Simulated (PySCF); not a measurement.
Molecule: SMILES FCCl, CH2ClF.

Cartesian coordinates in Å; atom numbers follow the order of the lines, from 1:
```xyz
5

F     0.972   -0.946    0.080
C     0.106    0.079   -0.011
Cl   -1.570   -0.492    0.085
H     0.265    0.775    0.826
H     0.227    0.584   -0.980
```

Spin–spin couplings on one PBE0-D3(BJ)/def2-SVP geometry, PySCF, gas phase, non-relativistic, equivalent pairs averaged; isotopes 13C, 1H, 19F; basis pcJ-1.

Q: How do the couplings (Hz) change with the functional? Times are CPU seconds on shared hosts with different chips, so compare them loosely.

A: 
| functional | functions | 1J(C2,H4) | 1J(F1,C2) | 2J(F1,H4) | 2J(H4,H5) | core-s |
| --- | --- | --- | --- | --- | --- | --- |
| HF | 105 | 225.3 | -199.6 | 67.2 | -15.6 | 1.6 |
| LDA | 105 | 143.8 | -341.4 | 37.5 | -1.0 | 2.8 |
| PBE | 105 | 170.6 | -352.6 | 48.0 | -1.7 | 4.1 |
| KT2 | 105 | 184.2 | -351.4 | 49.1 | -2.9 | 4.4 |
| B3LYP | 105 | 186.0 | -324.9 | 53.9 | -3.3 | 4.1 |
| PBE0 | 105 | 176.7 | -317.8 | 52.2 | -4.0 | 3.4 |
| B97-2 | 105 | 169.7 | -309.6 | 45.9 | -3.0 | 3.5 |
| BHandHLYP | 105 | 199.8 | -280.0 | 60.9 | -6.0 | 6.4 |
| CAM-B3LYP | 105 | 183.3 | -307.7 | 53.3 | -4.1 | 7.7 |

Hardware for the timed runs behind this: one thread of Arm Neoverse V2 or Intel Xeon at 2.6 GHz (where recorded). Some machines were shared with other jobs.
